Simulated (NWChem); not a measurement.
# the pair C2H5F···CHNO: a chain of runs

Wanted: a single-point energy (singlet C3H6FNO, CAM-B3LYP-D3(0)/6-31+G*), then the energy (singlet C2H5F, CAM-B3LYP-D3(0)/6-31+G*), then the energy (singlet CHNO, CAM-B3LYP-D3(0)/6-31+G*), then the energy (singlet C2H5F, CAM-B3LYP-D3(0)/6-31+G*), then a single-point energy (singlet CHNO, CAM-B3LYP-D3(0)/6-31+G*) of C3H6FNO and its partners. 

The calculation is run with NWChem 7.3.0.

## Step 1: The molecule

The species is C3H6FNO (12 atoms), meant as a singlet with charge 0. The two molecules were placed rigidly side by side, at 0.85 times their contact distance; the pair isn't optimised.

Bond lengths: C1–C2 1.504 Å, C2–F3 1.386 Å, N9–C10 1.208 Å, C10–O11 1.161 Å, C1–H4 1.093 Å, C1–H5 1.092 Å, C1–H6 1.091 Å, C2–H7 1.094 Å, C2–H8 1.094 Å, N9–H12 1.004 Å. Some angles: C1–C2–F3 110.1°, N9–C10–O11 173.0°, C1–C2–H7 111.6°, C1–C2–H8 111.6°, F3–C2–H7 107.4°, F3–C2–H8 107.4°, C2–C1–H4 109.9°, C2–C1–H5 110.8°, C2–C1–H6 110.8°, C10–N9–H12 125.4°.

## Step 2: The energy at CAM-B3LYP-D3(0)/6-31+G(d) (spherical functions) (run 1)

The input, work.nw:

```
start work
title "C3H6FNO"
memory 2200 mb

geometry units angstrom noautosym nocenter noautoz
 C       -0.443210       0.574050      -0.257620
 C        0.366890      -0.591950       0.237480
 F        1.651790      -0.179250       0.553470
 H       -1.455410       0.244550      -0.505620
 H        0.007090       1.005650      -1.153430
 H       -0.511810       1.350150       0.506780
 H        0.452490      -1.374350      -0.522830
 H       -0.067810      -1.028850       1.141780
 N       -0.305720       1.365160       2.956980
 C        0.061440       2.472670       2.643110
 O        0.334790       3.583760       2.448260
 H       -0.035590       0.511950       2.501340
end

basis spherical bse
 * library 6-31+G*
end

dft
 xc xcamb88 1.00 lyp 0.81 vwn_5 0.19 hfexch 1.00
 cam 0.33 cam_alpha 0.19 cam_beta 0.46
 disp vdw 3
 grid fine
 convergence energy 1e-08
 direct
 maxiter 100
 mulliken
 print low
end

task dft energy
```

On the command line:

```bash
$ nwchem work.nw > work.out
```

The program printed, cut to the lines that bear on the results:

```text
[...]
 d= 0,ls=0.0,diis     1   -347.4691064660 -5.67D+02  1.12D-02  1.24D+00     8.0
[...]
 d= 0,ls=0.0,diis    11   -347.6096018349 -8.17D-09  5.30D-07  5.78D-09    91.4
         Total DFT energy =     -347.609601834901
      One electron energy =     -909.244361895565
           Coulomb energy =      386.398001899486
    Exchange-Corr. energy =      -44.287917528709
 Nuclear repulsion energy =      219.529470068965
    Dispersion correction =       -0.004794379078
[...]
      Total Density - Mulliken Population Analysis
     ---------------------------------------------
    Atom       Charge   Shell Charges
 -----------   ------   -------------------------------------------------------
    1 C    6     6.64   2.00  0.66  2.16  0.67  1.00  0.10  0.02  0.03
    2 C    6     6.07   2.00  0.67  2.02  0.56  0.69  0.06  0.01  0.07
    3 F    9     9.31   2.00  0.93  3.31  1.03  1.89 -0.02  0.15  0.01
    4 H    1     0.78   0.52  0.26
    5 H    1     0.77   0.52  0.25
    6 H    1     0.81   0.52  0.29
    7 H    1     0.80   0.53  0.27
    8 H    1     0.83   0.54  0.29
    9 N    7     7.58   2.00  0.77  2.52  0.87  1.35 -0.01  0.06  0.03
   10 C    6     5.42   2.00  0.71  1.96  0.22  0.35  0.03  0.04  0.12
[...]
```

Wall time 92 s (1 thread of Intel Xeon 6975P-C (Granite Rapids), shared host); peak memory 0.12 GiB.

## Step 3: C2H5F: a single-point energy at CAM-B3LYP-D3(0)/6-31+G(d) (spherical functions) (run 2)

The input, c2h5f.nw:

```
start c2h5f
memory total 2200 mb

geometry noautosym nocenter noautoz
C       -0.443210       0.574050      -0.257620
C        0.366890      -0.591950       0.237480
F        1.651790      -0.179250       0.553470
H       -1.455410       0.244550      -0.505620
H        0.007090       1.005650      -1.153430
H       -0.511810       1.350150       0.506780
H        0.452490      -1.374350      -0.522830
H       -0.067810      -1.028850       1.141780
end

basis spherical bse
* library 6-31+G*
end

dft
xc xcamb88 1.00 lyp 0.81 vwn_5 0.19 hfexch 1.00
cam 0.33 cam_alpha 0.19 cam_beta 0.46
mult 1
disp vdw 3
grid fine
convergence energy 1e-08
direct
iterations 100
mulliken
print low
end

task dft energy
```

On the command line:

```bash
$ nwchem c2h5f.nw > c2h5f.out
```

The program printed, cut to the lines that bear on the results:

```text
[...]
 d= 0,ls=0.0,diis     1   -178.9437783741 -2.58D+02  1.08D-02  4.57D-01     1.6
[...]
 d= 0,ls=0.0,diis     8   -178.9965309191 -1.87D-09  1.20D-06  2.03D-08    11.2
         Total DFT energy =     -178.996530919129
      One electron energy =     -402.109632568961
           Coulomb energy =      166.802689289704
    Exchange-Corr. energy =      -23.103772628782
 Nuclear repulsion energy =       79.415974294336
    Dispersion correction =       -0.001789305426
[...]
      Total Density - Mulliken Population Analysis
     ---------------------------------------------
    Atom       Charge   Shell Charges
 -----------   ------   -------------------------------------------------------
    1 C    6     6.65   2.00  0.66  2.16  0.67  1.00  0.10  0.03  0.03
    2 C    6     6.03   2.00  0.67  2.02  0.55  0.67  0.06  0.00  0.07
    3 F    9     9.32   2.00  0.93  3.31  1.03  1.89 -0.01  0.15  0.01
    4 H    1     0.80   0.52  0.28
    5 H    1     0.78   0.52  0.26
    6 H    1     0.78   0.52  0.26
    7 H    1     0.82   0.53  0.28
    8 H    1     0.82   0.53  0.28
[...]
```

It took 12 s on 1 thread of Intel Xeon 6975P-C (Granite Rapids), shared host; peak memory 0.12 GiB.

## Step 4: CHNO: the energy at CAM-B3LYP-D3(0)/6-31+G(d) (spherical functions) (run 3)

The input, chno.nw:

```
start chno
title "CHNO energy"
memory 2200 mb

geometry units angstrom noautosym nocenter noautoz
   N     -0.305720     1.365160     2.956980
   C      0.061440     2.472670     2.643110
   O      0.334790     3.583760     2.448260
   H     -0.035590     0.511950     2.501340
end

basis spherical bse
   * library 6-31+G*
end

dft
   xc xcamb88 1.00 lyp 0.81 vwn_5 0.19 hfexch 1.00
   cam 0.33 cam_alpha 0.19 cam_beta 0.46
   disp vdw 3
   grid fine
   convergence energy 1e-08
   direct
   maxiter 100
   mulliken
   noprint "final vectors analysis"
end

task dft energy
```

On the command line:

```bash
$ nwchem chno.nw > chno.out
```

The program printed, cut to the lines that bear on the results:

```text
[...]
          Wavefunction type:  closed shell.
          No. of atoms     :     4
          No. of electrons :    22
[...]
          Charge           :     0
          Spin multiplicity:     1
[...]
          AO basis - number of functions:    56
[...]
              XC Information
              --------------
                     Hartree-Fock (Exact) Exchange  1.000
                   CAM-Becke88 Exchange Functional  1.000
                      VWN V Correlation Functional  0.190 local
              Lee-Yang-Parr Correlation Functional  0.810
[...]
 d= 0,ls=0.0,diis     1   -168.5271125664 -2.28D+02  1.78D-02  7.68D-01     0.7
[...]
 d= 0,ls=0.0,diis    11   -168.6130310191 -4.14D-09  7.64D-07  4.11D-09     6.8
         Total DFT energy =     -168.613031019147
      One electron energy =     -346.337277079610
           Coulomb energy =      139.413903104980
    Exchange-Corr. energy =      -21.169935144620
 Nuclear repulsion energy =       59.480603772333
    Dispersion correction =       -0.000325672230
[...]
      Total Density - Mulliken Population Analysis
     ---------------------------------------------
    Atom       Charge   Shell Charges
 -----------   ------   -------------------------------------------------------
    1 N    7     7.62   2.00  0.77  2.51  0.87  1.35 -0.01  0.10  0.03
    2 C    6     5.41   2.00  0.71  1.95  0.22  0.35  0.03  0.04  0.12
    3 O    8     8.38   2.00  0.92  2.88  0.97  1.44  0.06  0.07  0.03
    4 H    1     0.59   0.48  0.11
[...]
```

It took 7.5 s on 1 thread of Intel Xeon 6975P-C (Granite Rapids), shared host; peak memory 0.11 GiB.

## Step 5: C2H5F among ghost functions: the energy at CAM-B3LYP-D3(0)/6-31+G(d) (spherical functions, with ghost functions) (run 4)

The input, geom.nw:

```
start geom
memory stack 880 mb heap 220 mb global 1100 mb
geometry units angstroms noautosym nocenter noautoz
 C    -0.443210    0.574050   -0.257620
 C     0.366890   -0.591950    0.237480
 F     1.651790   -0.179250    0.553470
 H    -1.455410    0.244550   -0.505620
 H     0.007090    1.005650   -1.153430
 H    -0.511810    1.350150    0.506780
 H     0.452490   -1.374350   -0.522830
 H    -0.067810   -1.028850    1.141780
 bqN     -0.305720     1.365160     2.956980
 bqC      0.061440     2.472670     2.643110
 bqO      0.334790     3.583760     2.448260
 bqH     -0.035590     0.511950     2.501340
end
basis "ao basis" spherical bse
 C library 6-31+G*
 F library 6-31+G*
 H library 6-31+G*
 bqN library N 6-31+G*
 bqC library C 6-31+G*
 bqO library O 6-31+G*
 bqH library H 6-31+G*
end
dft
 xc xcamb88 1.00 lyp 0.81 vwn_5 0.19 hfexch 1.00
 cam 0.33 cam_alpha 0.19 cam_beta 0.46
 disp vdw 3
 grid fine
 convergence energy 1e-08
 direct
 maxiter 100
 mulliken
 noprint "final vectors analysis"
end
task dft energy
```

On the command line:

```bash
$ nwchem geom.nw > geom.out
```

The program printed, cut to the lines that bear on the results:

```text
[...]
          Wavefunction type:  closed shell.
          No. of atoms     :    12
          No. of electrons :    26
[...]
          Charge           :     0
          Spin multiplicity:     1
[...]
          AO basis - number of functions:   120
[...]
              XC Information
              --------------
                     Hartree-Fock (Exact) Exchange  1.000
                   CAM-Becke88 Exchange Functional  1.000
                      VWN V Correlation Functional  0.190 local
              Lee-Yang-Parr Correlation Functional  0.810
[...]
 d= 0,ls=0.0,diis     1   -178.9438827356 -2.58D+02  6.15D-03  4.59D-01     7.1
[...]
 d= 0,ls=0.0,diis     8   -178.9966982585 -1.88D-09  6.46D-07  2.03D-08    61.8
         Total DFT energy =     -178.996698258542
      One electron energy =     -402.108677006766
           Coulomb energy =      166.801364737065
    Exchange-Corr. energy =      -23.103570977750
 Nuclear repulsion energy =       79.415974294336
    Dispersion correction =       -0.001789305426
[...]
      Total Density - Mulliken Population Analysis
     ---------------------------------------------
    Atom       Charge   Shell Charges
 -----------   ------   -------------------------------------------------------
    1 C    6     6.68   2.00  0.66  2.16  0.68  1.01  0.11  0.03  0.03
    2 C    6     6.03   2.00  0.67  2.02  0.55  0.67  0.05 -0.00  0.07
    3 F    9     9.31   2.00  0.93  3.31  1.03  1.89 -0.02  0.15  0.01
    4 H    1     0.79   0.52  0.27
    5 H    1     0.78   0.52  0.26
    6 H    1     0.78   0.52  0.25
    7 H    1     0.81   0.53  0.28
    8 H    1     0.81   0.53  0.28
    9 X    0     0.00   0.00  0.00  0.00 -0.00 -0.00  0.00  0.00 -0.00
   10 X    0    -0.01   0.00  0.00 -0.00 -0.00  0.00 -0.00 -0.00 -0.00
[...]
```

It took 62 s on 1 thread of Intel Xeon 6975P-C (Granite Rapids), shared host; peak memory 0.12 GiB.

## Step 6: CHNO among ghost functions: the energy at CAM-B3LYP-D3(0)/6-31+G(d) (spherical functions, with ghost functions) (run 5)

The input, test.nw:

```
START test
memory stack 880 mb heap 220 mb global 1100 mb
GEOMETRY units angstroms noautosym nocenter noautoz
   N     -0.305720     1.365160     2.956980
   C      0.061440     2.472670     2.643110
   O      0.334790     3.583760     2.448260
   H     -0.035590     0.511950     2.501340
   bqC     -0.443210     0.574050    -0.257620
   bqC      0.366890    -0.591950     0.237480
   bqF      1.651790    -0.179250     0.553470
   bqH     -1.455410     0.244550    -0.505620
   bqH      0.007090     1.005650    -1.153430
   bqH     -0.511810     1.350150     0.506780
   bqH      0.452490    -1.374350    -0.522830
   bqH     -0.067810    -1.028850     1.141780
END
BASIS spherical bse
   N library 6-31+G*
   C library 6-31+G*
   O library 6-31+G*
   H library 6-31+G*
   bqC library C 6-31+G*
   bqF library F 6-31+G*
   bqH library H 6-31+G*
END
DFT
   xc xcamb88 1.00 lyp 0.81 vwn_5 0.19 hfexch 1.00
   cam 0.33 cam_alpha 0.19 cam_beta 0.46
   mult 1
   disp vdw 3
   grid fine
   convergence energy 1e-08
   direct
   iterations 100
   mulliken
   noprint "final vectors analysis"
END
TASK dft
```

On the command line:

```bash
$ nwchem test.nw > test.out
```

The program printed, cut to the lines that bear on the results:

```text
[...]
          Wavefunction type:  closed shell.
          No. of atoms     :    12
          No. of electrons :    22
[...]
          Charge           :     0
          Spin multiplicity:     1
[...]
          AO basis - number of functions:   120
[...]
              XC Information
              --------------
                     Hartree-Fock (Exact) Exchange  1.000
                   CAM-Becke88 Exchange Functional  1.000
                      VWN V Correlation Functional  0.190 local
              Lee-Yang-Parr Correlation Functional  0.810
[...]
 d= 0,ls=0.0,diis     1   -168.5277657306 -2.28D+02  9.02D-03  7.69D-01     6.5
[...]
 d= 0,ls=0.0,diis    11   -168.6136513249 -4.25D-09  3.78D-07  4.17D-09    84.9
         Total DFT energy =     -168.613651324912
      One electron energy =     -346.335461600820
           Coulomb energy =      139.411080863492
    Exchange-Corr. energy =      -21.169548687687
 Nuclear repulsion energy =       59.480603772333
    Dispersion correction =       -0.000325672230
[...]
      Total Density - Mulliken Population Analysis
     ---------------------------------------------
    Atom       Charge   Shell Charges
 -----------   ------   -------------------------------------------------------
    1 N    7     7.59   2.00  0.77  2.51  0.87  1.36 -0.02  0.07  0.03
    2 C    6     5.43   2.00  0.71  1.95  0.22  0.34  0.04  0.04  0.12
    3 O    8     8.38   2.00  0.92  2.88  0.97  1.45  0.06  0.07  0.03
    4 H    1     0.57   0.48  0.09
    5 X    0    -0.03   0.00  0.00 -0.00 -0.00 -0.00 -0.01 -0.01 -0.00
    6 X    0     0.04  -0.00 -0.00 -0.00 -0.00  0.00  0.03  0.01 -0.00
    7 X    0     0.01   0.00  0.00  0.00 -0.00 -0.00  0.00  0.01 -0.00
    8 X    0    -0.00   0.00 -0.00
    9 X    0     0.00   0.00  0.00
   10 X    0     0.01  -0.00  0.01
[...]
```

Run time: 86 s. Hardware: 1 thread of Intel Xeon 6975P-C (Granite Rapids), shared host; peak memory 0.12 GiB.

## Step 7: Results

```
                                                                                                                 quantity          value
                                                                             run 1, CAM-B3LYP-D3(0)/6-31+G*: total energy  -347.60960 Eh
                                                                        run 1, CAM-B3LYP-D3(0)/6-31+G*: dispersion energy  -12.59 kJ/mol
                                                                                                      C2H5F: total energy  -178.99653 Eh
                                                                                                 C2H5F: dispersion energy   -4.70 kJ/mol
                                                                                                       CHNO: total energy  -168.61303 Eh
                                                                                                      CHNO: dipole moment         2.35 D
                                                                                                  CHNO: dispersion energy   -0.86 kJ/mol
                                                                                C2H5F among ghost functions: total energy  -178.99670 Eh
                                                                               C2H5F among ghost functions: dipole moment         2.11 D
                                                                           C2H5F among ghost functions: dispersion energy   -4.70 kJ/mol
                                                                                 CHNO among ghost functions: total energy  -168.61365 Eh
                                                                                CHNO among ghost functions: dipole moment         2.29 D
                                                                            CHNO among ghost functions: dispersion energy   -0.86 kJ/mol
              interaction energy of the rigid parts C2H5F and CHNO (parts in their own basis; closest atoms 2.06 Å apart)      -0.001 eV
interaction energy of the rigid parts C2H5F and CHNO (parts in the whole basis, counterpoise; closest atoms 2.06 Å apart)       0.020 eV
```

The interaction energy of the rigid parts C2H5F and CHNO (parts in their own basis; closest atoms 2.06 Å apart) is −0.00 eV (−0.0 kcal/mol). Without counterpoise this holds the superposition error of the basis. The interaction energy of the rigid parts C2H5F and CHNO (parts in the whole basis, counterpoise; closest atoms 2.06 Å apart) is 0.02 eV (0.5 kcal/mol): the parts repel at this shape. The basis-set superposition error is 2.1 kJ/mol. It is larger than the uncorrected attraction, which is thus an artefact of the basis. Mulliken charges (run 1, CAM-B3LYP-D3(0)/6-31+G*) run from -0.64 on C1 to +0.58 on C10; in a basis this large or diffuse they mean little. Mulliken charges (CHNO) run from -0.62 on N1 to +0.59 on C2; in a basis this large or diffuse they mean little.
